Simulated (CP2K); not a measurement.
**C2H2S (SMILES C=C=S) at PBE/DZVP-MOLOPT-SR-GTH (core potential)**

Aim: the energy change on altering one bond length of C2H2S at PBE/DZVP-MOLOPT-SR-GTH (core potential), from 2 runs. 

The results are computed with CP2K 2026.2.

2 further runs of the same task are left out: 1 that didn't finish, 1 set aside as unsound or not needed.

### 1 Starting point

C2H2S has 5 atoms, charge 0, and is taken as a singlet. As SMILES, `C=C=S`. Geometry: relaxed at PBE0-D4/def2-TZVP.

Bond lengths: C1–C2 1.303 Å, C2–S3 1.551 Å, C1–H4 1.084 Å, C1–H5 1.084 Å. Angles: C1–C2–S3 180.0°, C2–C1–H4 120.5°, C2–C1–H5 120.5°, H4–C1–H5 118.9°.

### 2 The energy at PBE/DZVP-MOLOPT-SR-GTH (core potential)

The input, calc.inp:

```
&GLOBAL
    PROJECT_NAME calc
    RUN_TYPE ENERGY
    PRINT_LEVEL MEDIUM
&END GLOBAL

&FORCE_EVAL
    METHOD QUICKSTEP
    &DFT
        BASIS_SET_FILE_NAME BASIS_MOLOPT
        POTENTIAL_FILE_NAME GTH_POTENTIALS
        &QS
            METHOD GPW
            EPS_DEFAULT 1.0E-10
        &END QS
        &MGRID
            CUTOFF 400
            REL_CUTOFF 50
            NGRIDS 4
        &END MGRID
        &POISSON
            PERIODIC NONE
            POISSON_SOLVER MULTIPOLE
        &END POISSON
        &SCF
            SCF_GUESS ATOMIC
            EPS_SCF 1.0E-06
            MAX_SCF 30
            &OT
                MINIMIZER DIIS
                PRECONDITIONER FULL_ALL
            &END OT
            &OUTER_SCF
                EPS_SCF 1.0E-06
                MAX_SCF 5
            &END OUTER_SCF
        &END SCF
        # exchange and correlation
        &XC
            &XC_FUNCTIONAL PBE
            &END XC_FUNCTIONAL
        &END XC
        &PRINT
            &MOMENTS
                PERIODIC F
                REFERENCE COM
                MAX_MOMENT 1
            &END MOMENTS
            &MO_CUBES
                NLUMO 1
                NHOMO -1
                WRITE_CUBE F
            &END MO_CUBES
            &HIRSHFELD OFF
            &END HIRSHFELD
        &END PRINT
    &END DFT
    &SUBSYS
        # vacuum box
        &CELL
            ABC 10.4 8.9 8.4
            PERIODIC NONE
        &END CELL
        &COORD
            C      6.054100     4.225415     4.106100
            C      4.885300     4.757065     3.884010
            S      3.494150     5.389765     3.619760
            H      6.905850     4.491295     3.491160
            H      6.190060     3.510235     4.908840
        &END COORD
        &KIND C
            BASIS_SET DZVP-MOLOPT-SR-GTH-q4
            POTENTIAL GTH-PBE-q4
        &END KIND
        &KIND S
            BASIS_SET DZVP-MOLOPT-SR-GTH-q6
            POTENTIAL GTH-PBE-q6
        &END KIND
        &KIND H
            BASIS_SET DZVP-MOLOPT-SR-GTH-q1
            POTENTIAL GTH-PBE-q1
        &END KIND
    &END SUBSYS
&END FORCE_EVAL
```

Started as:

```
$ OMP_NUM_THREADS=1 cp2k.psmp -i calc.inp -o calc.out
```

The log of the run, cut to the lines that bear on the results:

```text
CP2K| version string:                                       CP2K version 2026.2
[...]
 GLOBAL| Method name                                                        CP2K
[...]
 GLOBAL| Run type                                                         ENERGY
[...]
 DFT| Spin restricted Kohn-Sham (RKS) calculation                            RKS
 DFT| Multiplicity                                                             1
[...]
 DFT| Charge                                                                   0
[...]
 FUNCTIONAL| PBE:
 QS| Method:                                                                 GPW
[...]
 QS| Density cutoff [a.u.]:                                                200.0
[...]
 QS| Relative density cutoff [a.u.]:                                        25.0
[...]
                             - Atoms:                                          5
[...]
                             - Spherical basis functions:                     49
[...]
 Number of electrons:                                                         16
[...]
     1 OT DIIS     0.15E+00    0.7     0.18404711       -21.7719306553 -2.18E+01
[...]
    24 OT DIIS     0.15E+00    0.8     0.00000052       -22.7043485939 -1.30E-11
  *** SCF run converged in    24 steps ***
[...]
  Overlap energy of the core charge distribution:               0.00000293802925
  Self energy of the core charge distribution:                -53.67051735188733
  Core Hamiltonian energy:                                     14.68438710803086
  Hartree energy:                                              22.64343762855656
  Exchange-correlation energy:                                 -6.36165891666027
  Total energy:                                               -22.70434859393094
[...]
                     Mulliken Population Analysis
 #  Atom  Element  Kind  Atomic population                           Net charge
       1     C        1          4.181513                             -0.181513
       2     C        1          3.923823                              0.076177
       3     S        2          6.026976                             -0.026976
       4     H        3          0.934019                              0.065981
       5     H        3          0.933669                              0.066331
 # Total charge                             16.000000                 -0.000000
[...]
  Dipole moment [Debye]
    X=  0.6205656E+00 Y= -0.2839977E+00 Z=  0.1197520E+00  Total=      0.6928902
[...]
 HOMO - LUMO gap [eV] :    2.477609
 ENERGY| Total FORCE_EVAL ( QS ) energy [hartree]            -22.704348593930938
[...]
```

Run time: 20 s. Hardware: 1 thread of Arm Neoverse V2, shared host; peak memory 0.63 GiB.

### 3 The distorted shape

The input, job.inp:

```
&GLOBAL
 PROJECT_NAME job
 RUN_TYPE ENERGY
 PRINT_LEVEL MEDIUM
&END

&FORCE_EVAL
 METHOD Quickstep
 &DFT
  BASIS_SET_FILE_NAME BASIS_MOLOPT
  POTENTIAL_FILE_NAME GTH_POTENTIALS
  CHARGE 0
  MULTIPLICITY 1
  &QS
   METHOD GPW
   EPS_DEFAULT 1.0E-10
  &END
  ! real-space grids
  &MGRID
   CUTOFF 400
   REL_CUTOFF 50
   NGRIDS 4
  &END
  &POISSON
   PERIODIC NONE
   POISSON_SOLVER MULTIPOLE
  &END
  &SCF
   SCF_GUESS ATOMIC
   EPS_SCF 1.0E-06
   MAX_SCF 150
   ADDED_MOS 10
   &DIAGONALIZATION
    ALGORITHM STANDARD
   &END
   &MIXING
    METHOD DIRECT_P_MIXING
    ALPHA 0.4
   &END
  &END
  ! exchange and correlation
  &XC
   &XC_FUNCTIONAL PBE
   &END
  &END
  ! extra output
  &PRINT
   &MOMENTS
    PERIODIC F
    REFERENCE COM
    MAX_MOMENT 1
   &END
   &MO ON
    ENERGIES T
    OCCUPATION_NUMBERS T
    NDIGITS 6
    &EACH
     QS_SCF 0
    &END
    ADD_LAST NUMERIC
   &END
   &HIRSHFELD OFF
   &END
  &END
 &END
 &SUBSYS
  ! vacuum box
  &CELL
   ABC [angstrom] 10.4 9.2 8.8
   PERIODIC NONE
  &END
  &COORD
   UNIT bohr
   C      0.9075070     0.2045402    -0.5616776
   C     -1.3012049     1.2092131    -0.9813669
   S     -3.9300974     2.4048428    -1.4807270
   H      2.5170812     0.7069806    -1.7237458
   H      1.2928939    -1.8226786     1.7137359
  &END
  &TOPOLOGY
   &CENTER_COORDINATES
   &END
  &END
  &KIND C
   BASIS_SET DZVP-MOLOPT-SR-GTH-q4
   POTENTIAL GTH-PBE-q4
  &END
  &KIND S
   BASIS_SET DZVP-MOLOPT-SR-GTH-q6
   POTENTIAL GTH-PBE-q6
  &END
  &KIND H
   BASIS_SET DZVP-MOLOPT-SR-GTH-q1
   POTENTIAL GTH-PBE-q1
  &END
 &END
&END
```

Started as:

```
$ OMP_NUM_THREADS=1 cp2k.psmp -i job.inp > job.out 2>&1
```

The log of the run, cut to the lines that bear on the results:

```text
CP2K| version string:                                       CP2K version 2026.2
[...]
 GLOBAL| Method name                                                        CP2K
[...]
 GLOBAL| Run type                                                         ENERGY
[...]
 DFT| Spin restricted Kohn-Sham (RKS) calculation                            RKS
 DFT| Multiplicity                                                             1
[...]
 DFT| Charge                                                                   0
[...]
 FUNCTIONAL| PBE:
 QS| Method:                                                                 GPW
[...]
 QS| Density cutoff [a.u.]:                                                200.0
[...]
 QS| Relative density cutoff [a.u.]:                                        25.0
[...]
                             - Atoms:                                          5
[...]
                             - Spherical basis functions:                     49
[...]
 Number of electrons:                                                         16
[...]
     1 P_Mix/Diag. 0.40E+00    0.8     0.87043144       -22.1570123492 -2.22E+01
[...]
    16 DIIS/Diag.  0.76E-06    0.8     0.00000052       -22.6248651503 -2.91E-13
  *** SCF run converged in    16 steps ***
[...]
  Overlap energy of the core charge distribution:               0.00000256700104
  Self energy of the core charge distribution:                -53.67051735188733
  Core Hamiltonian energy:                                     14.42313230469639
  Hartree energy:                                              22.87405244409767
  Exchange-correlation energy:                                 -6.25153511422208
  Total energy:                                               -22.62486515031431
[...]
                     Mulliken Population Analysis
 #  Atom  Element  Kind  Atomic population                           Net charge
       1     C        1          4.258987                             -0.258987
       2     C        1          3.984336                              0.015664
       3     S        2          6.035010                             -0.035010
       4     H        3          0.938573                              0.061427
       5     H        3          0.783094                              0.216906
 # Total charge                             16.000000                 -0.000000
[...]
 ENERGY| Total FORCE_EVAL ( QS ) energy [hartree]            -22.624865150314307
[...]
```

It took 14 s on 1 thread of Arm Neoverse V2, shared host; peak memory 0.69 GiB.

### 4 What came out

Level: PBE/DZVP-MOLOPT-SR-GTH (core potential).

```
                                                         quantity         value
                                        first shape: total energy  -22.70435 Eh
                                       first shape: dipole moment        0.69 D
                                         first shape: HOMO energy      -5.29 eV
                                         first shape: LUMO energy      -2.82 eV
                                       first shape: HOMO–LUMO gap       2.48 eV
                                    distorted shape: total energy  -22.62487 Eh
                                   distorted shape: dipole moment        1.15 D
                                     distorted shape: HOMO energy      -5.16 eV
                                     distorted shape: LUMO energy      -3.18 eV
                                   distorted shape: HOMO–LUMO gap       1.99 eV
energy change with the C1–H5 bond stretched from 1.084 to 1.625 Å      2.163 eV
```

One bond (distorted shape) is far stretched, which a spin-restricted single reference describes badly; a broken-symmetry solution may lie lower. With the C1–H5 bond stretched from 1.084 to 1.625 Å the energy rises by 2.16 eV (50 kcal/mol). The first shape isn't relaxed at this level, so the change isn't measured from a minimum. A restricted reference can't describe the breaking bond well at this length.
